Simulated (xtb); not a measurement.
**AlSiPH4 (SMILES [AlH]1[SiH2][PH]1) at GFN2-xTB**

Aim: a geometry optimisation of AlSiPH4. 

The results are computed with xtb 6.7.1.

3 further runs of the same task are left out: 3 set aside as unsound or not needed.

## 1. Starting point

The species is AlSiPH4 (7 atoms), meant as a singlet with charge 0. As SMILES, `[AlH]1[SiH2][PH]1`. The shape comes from a force field and isn't a relaxed structure. The run starts from this shape.

Bond lengths: Al1–Si2 2.352 Å, Al1–P3 2.269 Å, Si2–P3 2.176 Å, Al1–H4 1.577 Å, Si2–H5 1.483 Å, Si2–H6 1.478 Å, P3–H7 1.473 Å. Some angles: Al1–Si2–P3 60.0°, Si2–Al1–P3 56.1°, Al1–P3–Si2 63.9°, Al1–Si2–H5 115.1°, Al1–Si2–H6 115.2°, P3–Si2–H5 114.2°, P3–Si2–H6 115.3°, Si2–Al1–H4 148.9°, P3–Al1–H4 154.7°, Al1–P3–H7 93.4°.

## 2. A geometry optimisation at GFN2-xTB

File .CHRG:

```
0
```

File .UHF:

```
0
```

File start.xyz:

```xyz
7

Al    -1.165200    -0.599900    -0.521400
Si     0.357100     0.898200     0.464000
P      0.608900    -1.245300     0.738000
H     -2.404100    -0.839800    -1.466500
H      1.331300     1.510900    -0.471300
H     -0.153600     1.628900     1.642900
H      1.486900    -1.420900    -0.431400
```

Started as:

```
$ xtb --gfn2 --opt --json -- start.xyz > run.log
```

The log of the run:

```text
* xtb version 6.7.1
   ID    Z sym.   atoms
    1   13 Al     1
    2   14 Si     2
    3   15 P      3
    4    1 H      4-7

           -------------------------------------------------
          |                Calculation Setup                |
           -------------------------------------------------

          program call               : xtb --gfn2 --opt --json -- start.xyz
          coordinate file            : start.xyz
          omp threads                :                     1

           -------------------------------------------------
          |                 G F N 2 - x T B                 |
           -------------------------------------------------

      * Hamiltonian:
        H0-scaling (s, p, d)           1.850000    2.230000    2.230000
        zeta-weighting                 0.500000
      * Dispersion:
        s8                             2.700000
        a1                             0.520000
        a2                             5.000000
        s9                             5.000000
      * Repulsion:
        kExp                           1.500000    1.000000
        rExp                           1.000000
      * Coulomb:
        alpha                          2.000000
        third order                    shell-resolved
        anisotropic                    true
        a3                             3.000000
        a5                             4.000000
        cn-shift                       1.200000
        cn-exp                         4.000000
        max-rad                        5.000000

          ...................................................
          :                      SETUP                      :
          :.................................................:
          :  # basis functions                  34          :
          :  # atomic orbitals                  31          :
          :  # shells                           13          :
          :  # electrons                        16          :
          :  max. iterations                   250          :
          :  Hamiltonian                  GFN2-xTB          :
          :  restarted?                      false          :
          :  GBSA solvation                  false          :
          :  PC potential                    false          :
          :  electronic temp.          300.0000000     K    :
          :  accuracy                    1.0000000          :
          :  -> integral cutoff          0.2500000E+02      :
          :  -> integral neglect         0.1000000E-07      :
          :  -> SCF convergence          0.1000000E-05 Eh   :
          :  -> wf. convergence          0.1000000E-03 e    :
          :  Broyden damping             0.4000000          :
          :  net charge                          0          :
          :  unpaired electrons                  0          :
          ...................................................

 iter      E             dE          RMSdq      gap      omega  full diag
   1     -7.1586397 -0.715864E+01  0.195E+01    1.63       0.0  T
   2     -7.2006398 -0.420001E-01  0.123E+01    1.51       1.0  T
   3     -7.1888895  0.117503E-01  0.117E+01    1.36       1.0  T
[... 12 lines of this table left out ...]
  16     -7.3296134 -0.184170E-09  0.242E-04    1.50     155.9  T

   *** convergence criteria satisfied after 16 iterations ***

         #    Occupation            Energy/Eh            Energy/eV
      -------------------------------------------------------------
         1        2.0000           -0.7242949             -19.7091
         2        2.0000           -0.6098623             -16.5952
         3        2.0000           -0.4842347             -13.1767
[... 9 lines of this table left out ...]
        13                         -0.1853409              -5.0434
       ...                                ...                  ...
        31                          2.1368672              58.1471
      -------------------------------------------------------------
                  HL-Gap            0.0550849 Eh            1.4989 eV
             Fermi-level           -0.2865116 Eh           -7.7964 eV

 SCC (total)                   0 d,  0 h,  0 min,  0.009 sec
 SCC setup                      ...        0 min,  0.000 sec (  1.121%)
 Dispersion                     ...        0 min,  0.000 sec (  0.593%)
 classical contributions        ...        0 min,  0.000 sec (  0.260%)
 integral evaluation            ...        0 min,  0.001 sec ( 14.286%)
 iterations                     ...        0 min,  0.005 sec ( 59.118%)
 molecular gradient             ...        0 min,  0.002 sec ( 23.011%)
 printout                       ...        0 min,  0.000 sec (  1.094%)

[... 3 lines left out ...]
         :: total energy              -7.269397132912 Eh    ::
[... 39 lines left out ...]
          :   energy convergence         0.5000000E-05 Eh   :
          :   grad. convergence          0.1000000E-02 Eh/α :
[... 26 lines left out ...]
 * total energy  :    -7.2693971 Eh     change       -0.4367795E-10 Eh
[... 16 lines left out ...]
 * total energy  :    -7.2887061 Eh     change       -0.1930893E-01 Eh
[... 16 lines left out ...]
 * total energy  :    -7.2944901 Eh     change       -0.5784067E-02 Eh
[... 16 lines left out ...]
 * total energy  :    -7.2961980 Eh     change       -0.1707900E-02 Eh
[... 16 lines left out ...]
 * total energy  :    -7.2972838 Eh     change       -0.1085765E-02 Eh
[... 16 lines left out ...]
 * total energy  :    -7.2975112 Eh     change       -0.2274029E-03 Eh
[... 16 lines left out ...]
 * total energy  :    -7.2976135 Eh     change       -0.1023036E-03 Eh
[... 16 lines left out ...]
 * total energy  :    -7.2976692 Eh     change       -0.5570077E-04 Eh
[... 16 lines left out ...]
 * total energy  :    -7.2976838 Eh     change       -0.1456348E-04 Eh
[... 16 lines left out ...]
 * total energy  :    -7.2977080 Eh     change       -0.2425891E-04 Eh
[... 16 lines left out ...]
 * total energy  :    -7.2977108 Eh     change       -0.2749189E-05 Eh
[... 16 lines left out ...]
 * total energy  :    -7.2977171 Eh     change       -0.6332746E-05 Eh
[... 16 lines left out ...]
 * total energy  :    -7.2977237 Eh     change       -0.6615470E-05 Eh
[... 16 lines left out ...]
 * total energy  :    -7.2977310 Eh     change       -0.7235901E-05 Eh
[... 16 lines left out ...]
 * total energy  :    -7.2977366 Eh     change       -0.5668704E-05 Eh
[... 16 lines left out ...]
 * total energy  :    -7.2977401 Eh     change       -0.3476398E-05 Eh
[... 4 lines left out ...]
   *** GEOMETRY OPTIMIZATION CONVERGED AFTER 16 ITERATIONS ***
[... 2 lines left out ...]
 total energy gain   :        -0.0283430 Eh      -17.7855 kcal/mol
[... 15 lines left out ...]
 final structure:
[... 36 lines left out ...]
          |                Final Singlepoint                |
[... 18 lines left out ...]
          :  -> SCF convergence          0.1000000E-05 Eh   :
          :  -> wf. convergence          0.1000000E-03 e    :
[... 10 lines left out ...]
   *** convergence criteria satisfied after 3 iterations ***
[... 1 line left out ...]
         #    Occupation            Energy/Eh            Energy/eV
      -------------------------------------------------------------
         1        2.0000           -0.7027341             -19.1224
         2        2.0000           -0.6180009             -16.8167
         3        2.0000           -0.4866609             -13.2427
[... 9 lines of this table left out ...]
        13                         -0.2024451              -5.5088
       ...                                ...                  ...
        31                          1.6942184              46.1020
      -------------------------------------------------------------
                  HL-Gap            0.0761827 Eh            2.0730 eV
             Fermi-level           -0.2936946 Eh           -7.9918 eV

 SCC (total)                   0 d,  0 h,  0 min,  0.005 sec
 SCC setup                      ...        0 min,  0.000 sec (  1.595%)
 Dispersion                     ...        0 min,  0.000 sec (  0.483%)
 classical contributions        ...        0 min,  0.000 sec (  0.294%)
 integral evaluation            ...        0 min,  0.001 sec ( 27.006%)
 iterations                     ...        0 min,  0.001 sec ( 19.254%)
 molecular gradient             ...        0 min,  0.002 sec ( 48.133%)
 printout                       ...        0 min,  0.000 sec (  2.350%)

         :::::::::::::::::::::::::::::::::::::::::::::::::::::
         ::                     SUMMARY                     ::
         :::::::::::::::::::::::::::::::::::::::::::::::::::::
         :: total energy              -7.297740105292 Eh    ::
         :: gradient norm              0.000342521883 Eh/a0 ::
         :: HOMO-LUMO gap              2.073035825676 eV    ::
         ::.................................................::
         :: SCC energy                -7.346788463216 Eh    ::
         :: -> isotropic ES            0.029555951930 Eh    ::
         :: -> anisotropic ES         -0.000028733915 Eh    ::
         :: -> anisotropic XC         -0.010659102848 Eh    ::
         :: -> dispersion             -0.004307337378 Eh    ::
         :: repulsion energy           0.049048357924 Eh    ::
         :: add. restraining           0.000000000000 Eh    ::
         :: total charge              -0.000000000000 e     ::
         :::::::::::::::::::::::::::::::::::::::::::::::::::::

           -------------------------------------------------
          |                Property Printout                |
           -------------------------------------------------

    * Orbital Energies and Occupations

         #    Occupation            Energy/Eh            Energy/eV
      -------------------------------------------------------------
         1        2.0000           -0.7027341             -19.1224
         2        2.0000           -0.6180009             -16.8167
         3        2.0000           -0.4866609             -13.2427
[... 15 lines of this table left out ...]
        19                         -0.0688204              -1.8727
       ...                                ...                  ...
        31                          1.6942184              46.1020
      -------------------------------------------------------------
                  HL-Gap            0.0761827 Eh            2.0730 eV
             Fermi-level           -0.2936946 Eh           -7.9918 eV

     #   Z          covCN         q      C6AA      α(0)
     1  13 Al       2.671     0.261    96.179    20.015
     2  14 Si       3.535     0.378   102.558    19.530
     3  15 P        2.673    -0.366   178.902    24.111
     4   1 H        0.874    -0.116     6.178     3.892
     5   1 H        0.913    -0.071     4.636     3.368
     6   1 H        0.913    -0.080     4.923     3.470
     7   1 H        0.977    -0.006     3.162     2.779

 Mol. C6AA /au·bohr⁶  :       1742.392988
 Mol. C8AA /au·bohr⁸  :      96139.835342
 Mol. α(0) /au        :         77.163810

Wiberg/Mayer (AO) data.
largest (>0.10) Wiberg bond orders for each atom

 ---------------------------------------------------------------------------
     #   Z sym  total        # sym  WBO       # sym  WBO       # sym  WBO
 ---------------------------------------------------------------------------
     1  13 Al   3.315 --     3 P    1.326     4 H    0.887     2 Si   0.862
     2  14 Si   3.354 --     5 H    0.865     6 H    0.864     1 Al   0.862
                             3 P    0.735
     3  15 P    3.087 --     1 Al   1.326     7 H    0.908     2 Si   0.735
     4   1 H    0.987 --     1 Al   0.887
     5   1 H    0.995 --     2 Si   0.865
     6   1 H    0.994 --     2 Si   0.864
     7   1 H    1.000 --     3 P    0.908
 ---------------------------------------------------------------------------

Topologies differ in total number of bonds
Writing topology from bond orders to xtbtopo.mol

molecular dipole:
                 x           y           z       tot (Debye)
 q only:       -0.560       1.172      -0.499
   full:       -0.625       0.683      -0.715       2.973
molecular quadrupole (traceless):
                xx          xy          yy          xz          yz          zz
 q only:       -0.061       0.628      -0.202      -1.935       0.998       0.263
  q+dip:        2.211       2.137      -2.947      -0.994       2.656       0.736
   full:        0.639       0.447      -2.781      -6.646       2.469       2.142

           -------------------------------------------------
          |                Geometry Summary                 |
           -------------------------------------------------

      molecular mass/u    :       90.0725622
   center of mass at/Å    :       -0.0797005      -0.3149532       0.1556640
  moments of inertia/u·Å² :        0.8659671E+02   0.1107161E+03   0.1881352E+03
rotational constants/cm⁻¹ :        0.1946683E+00   0.1522600E+00   0.8960382E-01

 * 5 selected distances

     #   Z          #   Z                                           value/Å
     1  13 Al       3  15 P                                       2.2752279 (max)
     1  13 Al       4   1 H                                       1.5778967
     2  14 Si       5   1 H                                       1.4824831
     2  14 Si       6   1 H                                       1.4822409
     3  15 P        7   1 H                                       1.4039651 (min)

 * 4 distinct bonds (by element types)

   Z      Z             #   av. dist./Å        max./Å        min./Å
   1 H   13 Al          1     1.5778967     1.5778967     1.5778967
   1 H   14 Si          2     1.4823620     1.4824831     1.4822409
   1 H   15 P           1     1.4039651     1.4039651     1.4039651
  13 Al  15 P           1     2.2752279     2.2752279     2.2752279

optimized geometry written to: xtbopt.xyz

           -------------------------------------------------
          | TOTAL ENERGY               -7.297740105292 Eh   |
          | GRADIENT NORM               0.000342521883 Eh/α |
          | HOMO-LUMO GAP               2.073035825676 eV   |
           -------------------------------------------------

------------------------------------------------------------------------
------------------------------------------------------------------------
 total:
 * wall-time:     0 d,  0 h,  0 min,  0.126 sec
 *  cpu-time:     0 d,  0 h,  0 min,  0.125 sec
 * ratio c/w:     0.998 speedup
 SCF:
 * wall-time:     0 d,  0 h,  0 min,  0.009 sec
 *  cpu-time:     0 d,  0 h,  0 min,  0.009 sec
 * ratio c/w:     0.997 speedup
 ANC optimizer:
 * wall-time:     0 d,  0 h,  0 min,  0.104 sec
 *  cpu-time:     0 d,  0 h,  0 min,  0.103 sec
 * ratio c/w:     0.998 speedup
```

Standard error:

```text
normal termination of xtb
```

It took 0.16 s on 1 thread of AMD EPYC 7R43 (Zen 3), shared host.

Steps, from the record of the run:

| step | energy from the first frame kept (eV) |
| --- | --- |
| 0 | 0.0000 |
| 1 | -0.5254 |
| 2 | -0.6828 |
| 3 | -0.7293 |
| 4 | -0.7588 |
| 5 | -0.7650 |
| 6 | -0.7678 |
| 7 | -0.7693 |
| 8 | -0.7697 |
| 9 | -0.7704 |
| 10 | -0.7705 |
| 11 | -0.7706 |
| 12 | -0.7708 |
| 13 | -0.7710 |
| 14 | -0.7712 |
| 15 | -0.7713 |

After the run. Bond lengths: Al1–Si2 2.402 Å, Al1–P3 2.275 Å, Al1–H4 1.578 Å, Si2–H5 1.482 Å, Si2–H6 1.482 Å, P3–H7 1.404 Å. Angles: Si2–Al1–P3 66.5°, Al1–Si2–H5 131.5°, Al1–Si2–H6 123.6°, Si2–Al1–H4 144.1°, P3–Al1–H4 149.4°, Al1–P3–H7 85.5°, H5–Si2–H6 102.2°. A long bond or contact: Si2–P3 2.566 Å.

## 3. Results

Level: GFN2-xTB.

| quantity | value |
| --- | --- |
| total energy at the end | -7.29774 Eh |
| dipole moment | 2.97 D |
| HOMO energy | -9.03 eV |
| LUMO energy | -6.96 eV |
| HOMO–LUMO gap | 2.07 eV |
| dispersion energy | -11.31 kJ/mol |
| mean polarisability (D4 model) | 77.2 bohr³ |

What this shows: At the final geometry: Bond lengths: Al1–Si2 2.402 Å, Al1–P3 2.275 Å, Al1–H4 1.578 Å, Si2–H5 1.482 Å, Si2–H6 1.482 Å, P3–H7 1.404 Å. Angles: Si2–Al1–P3 66.5°, Al1–Si2–H5 131.5°, Al1–Si2–H6 123.6°, Si2–Al1–H4 144.1°, P3–Al1–H4 149.4°, Al1–P3–H7 85.5°, H5–Si2–H6 102.2°. A long bond or contact: Si2–P3 2.566 Å. The optimisation took 16 steps and changed the energy by -0.771 eV. Mulliken charges run from -0.37 on P3 to +0.38 on Si2.
